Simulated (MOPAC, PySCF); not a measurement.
C₂H₄O₂, SMILES `OC(=O)C` (O–C–O–H torsion 0°), neutral singlet in the gas phase. 

Z-matrix (Å, degrees):
```
C
O 1 1.2024
O 1 1.3558 2 122.39
H 3 0.9701 1 106.85 2 -0.01
C 1 1.5013 2 126.09 3 179.98
H 5 1.0858 1 109.57 2 0.01
H 5 1.0908 6 110.13 1 -120.88
H 5 1.0908 6 110.13 7 -118.23
```
Charge 0, multiplicity 1.

All levels are single points at this geometry (B3LYP-D3(BJ)/def2-TZVP); Pople sets use spherical d functions. Orbital energies aren't observables, and empty levels follow the basis.

M06-2X/6-31G* in PySCF gives gap (eV) = 11.21.

### Question
Estimate the gap (eV) from each of these levels: TPSSh-D3(BJ)/def2-TZVP in PySCF; B3LYP/6-311+G** in PySCF; BP86/6-31G* in PySCF; HF/6-31G* in PySCF; HF/STO-3G in PySCF; AM1 in MOPAC; PM3 in MOPAC; PM7 in MOPAC.

### Answer

```csv
level,gap (eV)
TPSSh-D3(BJ)/def2-TZVP in PySCF,6.86
B3LYP/6-311+G** in PySCF,7.74
BP86/6-31G* in PySCF,5.52
HF/6-31G* in PySCF,17.27
HF/STO-3G in PySCF,17.90
AM1 in MOPAC,12.76
PM3 in MOPAC,12.46
PM7 in MOPAC,12.11
```
